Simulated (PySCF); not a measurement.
Species: N-cyanomethanimine, C2H2N2.
SMILES with atom numbers: `[CH2:1]=[N:2][C:3]#[N:4]` (hydrogens: H5, H6 on C1)

The same species was optimised twice, with GFN2-xTB and with PBE0-D3(BJ)/def2-SVP (PySCF), and the same property calculations (PySCF, gas phase) were run on both structures.

| coordinate | GFN2-xTB | PBE0-D3(BJ)/def2-SVP | change |
| --- | --- | --- | --- |
| N2–C3 (Å) | 1.305 | 1.333 | +0.028 |
| C1=N2 (Å) | 1.257 | 1.273 | +0.016 |
| C1–H6 (Å) | 1.082 | 1.097 | +0.015 |
| C3≡N4 (Å) | 1.151 | 1.163 | +0.012 |
| C1–H5 (Å) | 1.091 | 1.103 | +0.012 |
| C1–N2–C3 (°) | 129.0 | 121.5 | -7.5 |
| N2–C3–N4 (°) | 171.1 | 174.3 | +3.2 |
| N2–C1–H5 (°) | 124.9 | 123.7 | -1.2 |
| N2–C1–H6 (°) | 117.5 | 118.2 | +0.7 |
| H5–C1–H6 (°) | 117.6 | 118.1 | +0.5 |

Rotational constants: A = 90060, B = 5225, C = 4939 MHz (GFN2-xTB) against A = 69604, B = 5360, C = 4977 MHz (PBE0-D3(BJ)/def2-SVP). Point groups within 0.08 Å: Cs and Cs. Atoms that the bonding makes alike are paired by their places after alignment.

On the GFN2-xTB structure: HOMO (eV) -8.25 [PBE0/pcSseg-1]; LUMO (eV) -2.50 [PBE0/pcSseg-1]; dipole (D) 4.75 [PBE0/pcSseg-1]; GIAO shielding of C1 (ppm) 10.4 [PBE0/pcSseg-1]; GIAO shielding of N2 (ppm) -97.7 [PBE0/pcSseg-1]; GIAO shielding of C3 (ppm) 72.5 [PBE0/pcSseg-1]; GIAO shielding of N4 (ppm) -72.8 [PBE0/pcSseg-1].

Problem. What do these properties become on the PBE0-D3(BJ)/def2-SVP structure?

Solution. 
```
                                    property          level  on GFN2-xTB  on PBE0-D3(BJ)/def2-SVP  change
                                   HOMO (eV)  PBE0/pcSseg-1        -8.25                    -8.52   -0.27
                                   LUMO (eV)  PBE0/pcSseg-1        -2.50                    -2.54   -0.04
                                  dipole (D)  PBE0/pcSseg-1         4.75                     4.59   -0.16
energy, GFN2-xTB geometry as zero (kcal/mol)  PBE0/pcSseg-1          0.0                     -1.4    -1.4
                  GIAO shielding of C1 (ppm)  PBE0/pcSseg-1         10.4                      1.9    -8.5
                  GIAO shielding of N2 (ppm)  PBE0/pcSseg-1        -97.7                    -96.5    +1.2
                  GIAO shielding of C3 (ppm)  PBE0/pcSseg-1         72.5                     66.6    -5.9
                  GIAO shielding of N4 (ppm)  PBE0/pcSseg-1        -72.8                    -53.0   +19.8
```

The heavy atoms differ by 0.060 Å rms after alignment. Among all bonds N2–C3 changes most (+0.028 Å). Changes are differences of the printed values. Neither structure is proved a minimum here.

Wall time of the runs with 6 atoms in the input: PBE0/pcSseg-1 NMR shielding (2 runs), 4.3 to 5.5 s each; PBE0-D3(BJ)/def2-SVP geometry optimisation, 9.2 s. They ran on one thread of Arm Neoverse V1 (where recorded). This isn't a like-for-like benchmark. Some hosts were shared, so the times are rough.
